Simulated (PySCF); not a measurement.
Ranking problems on computed properties.

Species are written as SMILES; each is one conformer at its optimised geometry, gas phase (atoms past krypton carry core potentials, spin–orbit coupling is left out); the electronic structure was computed with PySCF and density fitting.

Dipoles, sizes and rotational constants follow the conformer. The torsions of the flexible species, by atom-mapped SMILES:
- `[GeH3:1][O:2][c:3]1[cH:4][n:5][o:6][cH:7]1`: Ge1–O2–C3–C4 -178°
- `[CH3:1][O:2][P:3](=[O:4])([O:5][CH3:6])[O:7][CH3:8]`: C1–O2–P3–O4 -42°, O2–P3–O5–C6 81°, O2–P3–O7–C8 -170°
- `[CH2:1]=[CH:2]/[CH:3]=[CH:4]\[C:5]([F:6])=[C:7]([F:8])[F:9]`: C1–C2–C3–C4 180°, C3–C4–C5–F6 -1°
- `[CH2:1]=[CH:2][CH2:3][AlH2-:4][S+:5]([CH3:6])[CH3:7]`: C1–C2–C3–Al4 -111°, C2–C3–Al4–S5 30°, C3–Al4–S5–C6 68°
- `[CH2:1]=[N:2][C:3]([CH3:4])([CH3:5])[CH3:6]`: C1–N2–C3–C4 -121°
- `[CH3:1][CH2:2][N:3]=[C:4]([CH3:5])[CH3:6]`: C1–C2–N3–C4 180°
- `[CH3:1][CH2:2][CH2:3][O:4][GeH2:5][NH2:6]`: C1–C2–C3–O4 180°, C2–C3–O4–Ge5 -178°, C3–O4–Ge5–N6 179°, H–N6–Ge5–O4 63°, H–N6–Ge5–O4 -63°
- `[CH3:1][S:2][CH2:3][P:4]([CH3:5])[C:6]([F:7])=[C:8]([F:9])[F:10]`: C1–S2–C3–P4 -177°, S2–C3–P4–C5 54°, C3–P4–C6–F7 129°

The conformers of `CN1CCCC1` aren't listed.

Question: Rank by static isotropic polarisability, lowest first (CAM-B3LYP/def2-SVPD at PBE0-D3(BJ)/def2-SVP geometries).
A. `[GeH3][O]C1=CON=C1`
B. `[I][Sn][I]`
C. `F[SiH]` [singlet]
D. `C=C/C=C\C(F)=C(F)F`
E. `COP(=O)(OC)OC`
F. `C=C[CH2][AlH2-][S+](C)C`

Answer: C (31.2 au), E (73.2 au), A (75.2 au), D (91.6 au), F (114.8 au), B (120.9 au).

By how much do the two ends of that ranking differ?

By 89.7 au, between `[I][Sn][I]` and `F[SiH]` [singlet state].

Question: Rank by electronic spatial extent ⟨r²⟩ about the centre of nuclear charge, highest first (CAM-B3LYP/def2-SVPD at PBE0-D3(BJ)/def2-SVP geometries).
A. `CC(=NCC)C`
B. `COP(=O)(OC)OC`
C. `F[SiH]` [singlet]
D. `C=C[CH2][AlH2-][S+](C)C`
E. `[GeH3][O]c1cnoc1`
F. `C(=C/C=C)/C(F)=C(F)F`
G. `C=NC(C)(C)C`
H. `[BH2][GeH2][C]#C`

Answer: F (1574 bohr²), D (1407 bohr²), E (1338 bohr²), B (1142 bohr²), A (802 bohr²), G (616 bohr²), H (517 bohr²), C (106 bohr²).

Give the two extremes of that set in Å².

`F[SiH]` [singlet state]: 30 Å²; `C=C/C=C\C(F)=C(F)F`: 441 Å².

Question: Rank by HOMO–LUMO gap, highest first (CAM-B3LYP/def2-SVPD at PBE0-D3(BJ)/def2-SVP geometries).
A. `C=C[CH2][AlH2-][S+](C)C`
B. `[BH2][GeH2][C]#C`
C. `F[SiH]` [singlet]
D. `[I][Sn][I]`
E. `[GeH3][O]c1cnoc1`
F. `CN1CCCC1`
G. `O(P(=O)(OC)OC)C`
H. `C=C/C=C\C(F)=C(F)F`

Answer: G (11.09 eV), F (8.93 eV), E (8.61 eV), A (8.36 eV), B (7.69 eV), H (6.95 eV), C (6.77 eV), D (5.88 eV).

Give the two extremes of that set in kcal/mol.

`[I][Sn][I]`: 136 kcal/mol; `COP(=O)(OC)OC`: 256 kcal/mol.

Question: Rank by lowest triplet excitation (Tamm–Dancoff), lowest first (TDA CAM-B3LYP/def2-SVPD at PBE0-D3(BJ)/def2-SVP geometries).
A. `COP(=O)(OC)OC`
B. `C=C/C=C\C(F)=C(F)F`
C. `C=C[CH2][AlH2-][S+](C)C`
D. `[BH2][GeH2][C]#C`
E. `F[SiH]` [singlet]
F. `[I][Sn][I]`
G. `CN1CCCC1`

Answer: E (1.61 eV), F (2.22 eV), B (2.48 eV), D (3.35 eV), C (4.07 eV), G (5.78 eV), A (7.79 eV).

Question: Rank by smallest rotational constant, lowest first (PBE0-D3(BJ)/def2-SVP).
A. `CCN=C(C)C`
B. `C(P(C)C(F)=C(F)F)SC`
C. `C=NC(C)(C)C`
D. `CCC[O][GeH2][NH2]`
E. `C=C[CH2][AlH2-][S+](C)C`
F. `C=C/C=C\C(F)=C(F)F`
G. `[I][Sn][I]`
H. `COP(=O)(OC)OC`

Answer: G (0.366 GHz), B (0.564 GHz), F (0.653 GHz), D (0.764 GHz), E (0.912 GHz), H (1.189 GHz), A (1.618 GHz), C (2.836 GHz).

By how much do the two ends of that ranking differ?

By 2.470 GHz, between `C=NC(C)(C)C` and `[I][Sn][I]`.

Question: Rank by vertical ionisation energy, lowest first (ΔSCF CAM-B3LYP/def2-SVPD at PBE0-D3(BJ)/def2-SVP geometries).
A. `F[SiH]` [singlet]
B. `[BH2][GeH2][C]#C`
C. `[I][Sn][I]`
D. `COP(=O)(OC)OC`
E. `C=C/C=C\C(F)=C(F)F`
F. `[S+](C)([AlH2-][CH2]C=C)C`

Answer: F (8.21 eV), E (8.32 eV), C (9.19 eV), A (9.74 eV), B (10.02 eV), D (10.80 eV).

By how much do the two ends of that ranking differ?

By 2.59 eV, between `COP(=O)(OC)OC` and `C=C[CH2][AlH2-][S+](C)C`.

Wall time of the runs with 3 to 20 atoms in the input: TDDFT CAM-B3LYP/def2-SVPD (10 runs), 3.7 s to 6.2 min each; PBE0-D3(BJ)/def2-SVP geometry optimisation (8 runs), 38 s to 10 min each. They ran on one thread of various Arm Neoverse and Intel Xeon processors (where recorded). This isn't a like-for-like benchmark. Some hosts were shared, so the times are rough.
